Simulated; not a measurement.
An input meant for BN2⁻ (charge -1, singlet).

```yaml
crystal:
  periodic: [false, false, false]
  atoms:
    - {symbol: B, position_ang: [0.503503, -1.371777, 0.615075]}
    - {symbol: N, position_ang: [-1.408616, 0.277651, -0.271005]}
    - {symbol: N, position_ang: [0.905114, 1.094126, -0.344070]}
basis:
  gaussian: {orbitals: def2-SVPD, fitting: {mean_field: cc-pVTZ-jkfit}}
total_charge: -1
hamiltonian: {xc: {name: r2SCAN0}, dispersion: d3bjatm}
scf: {omitted_lower_state_checks: [starts]}
```

```sh
$ dft run in.yaml --threads 4 --pin off --events-out ev --progress --plain --max-ram 3916MiB
```

Shortened log:

```
Functional definition: r2SCAN0
237 factors; integrals over basis functions are off by at most 2.0e-1 eV
mean field evaluation 1: about -3633.6801 eV, gradient 1.2e1 eV
mean field evaluation 2: about -3632.1167 eV, gradient 2.3e1 eV
mean field evaluation 4: about -3634.1247 eV, gradient 9.6e-1 eV
mean field evaluation 8: about -3634.1358 eV, gradient 3.5e-1 eV
mean field evaluation 16: about -3634.1361 eV, gradient 2.5e-5 eV
mean field -3634.13606920 eV, -133.5520372372 hartree, gradient 2.5e-5 eV, S^2 0.000000; 0 other end points of the search recorded, 0 dependent functions left out
reference -3634.13607813 eV, -133.5520375654 hartree; 10, 10 occupied and 50, 50 virtual orbitals, 237 factors
Total energy: -3634.15078117 eV, -133.5525778923 hartree
Checks for a lower state left out: starts
```

Problem. Something in this input is off. What?

Solution. The coordinates are in bohr but typed as ångström. Self-consistency was reached. The result belongs to that input, not to the species as meant.

Timing: the run behind this (3 atoms in its input) took 0.7 s of wall time on 4 threads of Arm Neoverse V2. The host was shared, so the time is rough. The program was a development build.
